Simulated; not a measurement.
Sc3Al: from a trial structure to a relaxed crystal

The calculation used DFT PBE, scalar-relativistic, plane waves, PAW. Cutoff 420 eV, Γ-centred k mesh, Gaussian smearing, no spin polarisation in the final step.

Sc3Al was placed on the BiF3 (D0_3) structure type (Fm-3m, No. 225), with Al in place of Bi, Sc in place of F, at a guessed volume.

```
CELL_PARAMETERS angstrom
0.00000 3.60578 3.60578
3.60578 0.00000 3.60578
3.60578 3.60578 0.00000
ATOMIC_POSITIONS crystal
Sc 0.50000 0.50000 0.50000
Sc 0.25000 0.25000 0.25000
Sc 0.75000 0.75000 0.75000
Al 0.00000 0.00000 0.00000
```

Steps on the 4×4×4 mesh (4 atoms). 4 of 4 steps are shown, and the free energy counts from the last. Trial steps that were taken back and renewals of the plane-wave basis can be among the rows.

| step | ΔF (meV/atom) | V (Å³/atom) | P (GPa) |
| --- | --- | --- | --- |
| 1 | 24.0 | 23.44 | -4.25 |
| 2 | 3.3 | 21.11 | 1.98 |
| 3 | -0.3 | 21.80 | -0.19 |
| 4 | 0.0 | 21.80 | -0.20 |

A final relaxation ran on a 12×12×12 mesh. The relaxed crystal, Fm-3m (No. 225):

Space group Fm-3m (No. 225). a = 7.033 Å, b = 7.033 Å, c = 7.033 Å, α = 90.00°, β = 90.00°, γ = 90.00°
```csv
atom,site,symmetry,x,y,z
Sc,4b,m-3m,0.5000,0.0000,0.0000
Sc,8c,-43m,0.2500,0.7500,0.7500
Al,4a,m-3m,0.0000,0.0000,0.0000
```

- Volume per atom: 21.74 Å³
- Density: 3.09 g/cm³
- Energy over the elements: -0.14 eV/atom
- Gap on the 12×12×12 mesh: 0 eV (a metal)

The zero of energy is the elements' standard structures at the same level; no fitted shifts are applied.

The final run used a 12×12×12 mesh on its 4-atom cell and 0.10 eV smearing. The k mesh leaves about 4 meV/atom of noise in metals.

A later test with randomly moved atoms lowered the energy by 13 meV/atom on a coarse mesh, so it isn't stable against such moves and is likely a saddle point held by symmetry.

Timing: 8 of the runs behind this took 0.45 s to 2.2 min of wall time each (median 6.6 s), on one thread of AMD EPYC 9R45 (Zen 5), where recorded. Of these: PBE single point (2 runs), 0.45 to 4.3 s each; PBE cell relaxation (4 runs), 1.8 s to 2.2 min each. Launch command of the longest: `dft run input.yaml --threads 1 --pin off --max-ram 2560MiB --backend cpu --events-out ev --progress --plain --runs-dir out`. The times give a sense of scale, and aren't a controlled comparison. Some hosts were shared, so the times are rough. The program was a development build.
